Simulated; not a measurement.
**Abstraction of F: C2H2F4 + C3H5 → C2H2F3 + C3H5F**

Species: C2H2F4 (norflurane) `FCC(F)(F)F`, singlet; C3H5 (cyclopropyl) `[CH]1CC1`, doublet; C2H2F3 `[CH2]C(F)(F)F`, doublet; C3H5F `FC1CC1`, singlet. A radical takes F: the energy is the difference in strength between two C–F bonds in different surroundings.

Shapes, held fixed at every level: PBE0-D4/def2-TZVP. Programs: an electronic-structure code. The zero-point and thermal change to 298 K, harmonic and unscaled (PBE0-D4/def2-TZVP), is -2.4 kJ/mol.

(1) Estimate ΔH(298 K) of this reaction.

Answers

(1) The highest level, CCSD(T)/CBS estimate, gives ΔH(298 K) = -38.6 kJ/mol; the levels span -40.8 to -38.6. The column of differences is taken from that level and isn't an error. No measured value is set beside it here. Open shells run unrestricted unless RO is named. The CBS estimate extrapolates MP2 from def2-TZVPP and def2-QZVPP and adds CCSD(T) − MP2 in the triple-zeta set, cores frozen. Core time is wall time times threads, on shared x86 and Arm servers, and rough.

| level | kind | ΔH(298 K) (kJ/mol) | less CCSD(T)/CBS estimate | core time (sum over the molecules) |
| --- | --- | --- | --- | --- |
| B3LYP-D4/def2-TZVPP | global hybrid | -39.6 | -1.0 | 42 s |
| BHLYP-D4/def2-TZVPP | global hybrid | -40.8 | -2.2 | 33 s |
| r2SCAN0-D4/def2-TZVPP | global hybrid | -40.1 | -1.5 | 58 s |
| wB97X-V/def2-TZVPP | range-separated hybrid | -39.2 | -0.6 | 87 s |
| B2PLYP/def2-TZVPP | double hybrid | -40.2 | -1.6 | 54 s |
| MP2/def2-SVP | perturbation theory | -39.3 | -0.7 | – |
| CCSD(T)/def2-TZVPP | coupled cluster or CI | -39.4 | -0.8 | 34 min |
| CCSD(T)/CBS estimate | coupled cluster or CI | -38.6 | 0.0 | 37 min |

Timing: 32 of the runs behind this (inputs of 7 to 9 atoms) needed 1.7 s to 5.7 min of wall time each (median 4.8 s), on 2 to 4 threads (processor not recorded). Among them: BHLYP-D4/def2-TZVPP single point (4 runs), 2 to 3.9 s each; r2SCAN0-D4/def2-TZVPP single point (4 runs), 3.3 to 7 s each; wB97X-V/def2-TZVPP single point (4 runs), 5 to 10 s each; CCSD(T)/def2-TZVPP single point (4 runs), 25 s to 5.7 min each. This isn't a like-for-like benchmark. The program was a development build.
